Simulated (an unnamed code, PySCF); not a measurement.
Noncovalent pair: NH3 (SMILES N) (first 4 atoms) with NH3 (SMILES N); geometry from B3LYP-D3(BJ)/def2-TZVP, rigid monomers moved along the line of their centres of mass till H2···N5 is 2.01 Å.
(charge 0, multiplicity 1):
```tsv
atom	x (Å)	y (Å)	z (Å)
N	-0.2029	-0.0362	0.2507
H	0.0198	0.1317	1.2308
H	0.6132	-0.4550	-0.1813
H	-0.3397	0.8660	-0.1911
N	-0.0836	0.0710	3.2421
H	-0.9062	-0.5192	3.1852
H	0.6160	-0.4306	3.7771
H	-0.3367	0.8981	3.7704
```

Quantity: the interaction energy.

Counterpoise-corrected where a basis set is named; no monomer relaxation.

Cores are frozen in the correlated methods. CBS: X⁻³ extrapolation of the correlation energy, Hartree–Fock from the larger set.

Codes used: unnamed code (Gaussian orbitals); PySCF for the dispersion terms. Values without a source in brackets are computed.

Costs are ratios of core time to PBE/def2-TZVPPD (roughly 1.4 s), for whole runs (searches for the state included, and forces where a run took them) on one shared machine, so rough; each difference counts from -2.45 kcal/mol (CCSD(T)/CBS(aug-cc-pVDZ, aug-cc-pVTZ), a level with limits of its own).

A star marks coupled-cluster runs past 200 virtual orbitals, where the program's memory plan changes under this machine's limit, so their costs aren't comparable with smaller runs.

```csv
level,basis functions,cost
PBE/def2-TZVPPD,176,×1
PBE-D3(BJ)/def2-TZVPPD,176,×1
PBE0/def2-TZVPPD,176,×1
PBE0-D3(BJ)/def2-TZVPPD,176,×1
B3LYP/def2-TZVPPD,176,×1
B3LYP-D3(BJ)/def2-TZVPPD,176,×1
r2SCAN/def2-TZVPPD,176,×2
r2SCAN-D3(BJ)/def2-TZVPPD,176,×2
wB97X-V/def2-TZVPPD,176,×3
wB97M-V/def2-TZVPPD,176,×3
CCSD(T)/aug-cc-pVDZ,100,×5
CCSD(T)/aug-cc-pVTZ,230,×70*
```

### Question
With a budget of 30 times the cost of PBE/def2-TZVPPD, which level comes closest?

### Answer
PBE/def2-TZVPPD, at -0.01 kcal/mol; next is PBE0/def2-TZVPPD at 0.09 kcal/mol.

Each difference (kcal/mol): PBE/def2-TZVPPD -0.01; PBE-D3(BJ)/def2-TZVPPD -0.65; PBE0/def2-TZVPPD 0.09; PBE0-D3(BJ)/def2-TZVPPD -0.48; B3LYP/def2-TZVPPD 0.86; B3LYP-D3(BJ)/def2-TZVPPD -0.12; r2SCAN/def2-TZVPPD 0.09; r2SCAN-D3(BJ)/def2-TZVPPD -0.14; wB97X-V/def2-TZVPPD 0.16; wB97M-V/def2-TZVPPD 0.15; CCSD(T)/aug-cc-pVDZ 0.89; CCSD(T)/aug-cc-pVTZ 0.24.

The unnamed code is an electronic-structure program.
